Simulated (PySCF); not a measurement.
Species: C₅H₄S.
Geometry (PBE0-D3(BJ)/def2-SVP, Å), atoms numbered from 1 in this order:
```
atom  x, y, z in Å
C1     2.069   -0.377    0.145
C2     0.904   -0.042    0.062
C3    -0.473    0.304   -0.025
C4    -1.536   -0.748    0.196
C5    -0.801    1.561   -0.306
S6    -1.202    3.026   -0.635
H7     3.101   -0.663    0.217
H8    -2.543   -0.322    0.092
H9    -1.439   -1.179    1.204
H10   -1.421   -1.562   -0.536
```

The closed-shell ground state was solved at several levels (PySCF, density fitting, gas phase, non-relativistic).

```csv
level,basis functions,HOMO (eV),LUMO (eV),gap (eV),dipole (D)
PBE0/pcSseg-1,129,-6.24,-2.44,3.80,1.06
PBE0/def2-SVPD,159,-6.25,-2.47,3.78,1.05
```

Task: What might HF/pcSseg-2 (279 basis functions) give for the same quantities?

Result: HOMO -8.36 eV, LUMO 1.38 eV, gap 9.74 eV, dipole 1.41 D.

Task: Over all these levels, which gives the widest orbital gap and which the narrowest?

Result: HF/pcSseg-2 (Hartree–Fock, all exact exchange) has the widest, 9.74 eV, and PBE0/def2-SVPD (global hybrid, 25 % exact exchange) the narrowest, 3.78 eV. Functional and basis both differ between the two, so the spread mixes both effects.

Task: How far do the dipole and the HOMO energy spread over the levels?

Result: The dipole runs from 1.05 to 1.41 D (mean 1.17 D) and the HOMO from -8.36 to -6.24 eV.

Wall-clock times with 10 atoms in the input: PBE0/pcSseg-1 NMR shielding, 11 s; HF/pcSseg-2 NMR shielding, 19 s; TDDFT PBE0/def2-SVPD, 54 s. They ran on one thread (processor not recorded). Each time covers all that its run computed.
